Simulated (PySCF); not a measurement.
Lewis adducts of Al(F)3. Gas-phase values, no solvent. One relaxed conformer stands for each flexible species; it need not be the lowest. Strings in code marks are SMILES.

Computed with PBE-D3(BJ)/def2-TZVP // B3LYP-D3(BJ)/def2-SVP in PySCF. Excitations are Tamm–Dancoff values on a coarser integration grid. The basis has no diffuse functions, so Rydberg states are missing or too high.

```
species                                    S1–T1 gap (TDA) (eV)  S1 excitation (TDA) (eV)  HOMO (eV)  S1 oscillator strength
-----------------------------------------  --------------------  ------------------------  ---------  ----------------------
free base NH3 (`N`)                                           –                         –      -6.07                       –
adduct with H2O                                            0.05                      6.79      -8.58                   0.000
adduct with N(CH3)3 ([Al(F)3(N(CH3)3)])                    0.24                      7.51      -7.87                   0.001
free base N(CH3)3                                          0.18                      5.18      -4.74                       …
adduct with pyridine ([Al(F)3(pyridine)])                  0.39                      4.57      -7.96                   0.000
free base pyridine (`c1ccncc1`)                               …                         …      -5.84                       …
free base CH3CN (`N#CC`)                                      –                         …          …                       …
adduct with CH3OH ([Al(F)3(CH3OH)])                        0.06                      7.04      -8.40                   0.000
```

Task: Fill in the missing entries.

Result: 
- free base N(CH3)3, S1 oscillator strength: 0.042
- free base pyridine (`c1ccncc1`), S1–T1 gap (TDA) (eV): 0.64
- free base pyridine (`c1ccncc1`), S1 excitation (TDA) (eV): 4.35
- free base pyridine (`c1ccncc1`), S1 oscillator strength: 0.004
- free base CH3CN (`N#CC`), S1 excitation (TDA) (eV): 7.79
- free base CH3CN (`N#CC`), HOMO (eV): -8.07
- free base CH3CN (`N#CC`), S1 oscillator strength: 0.000
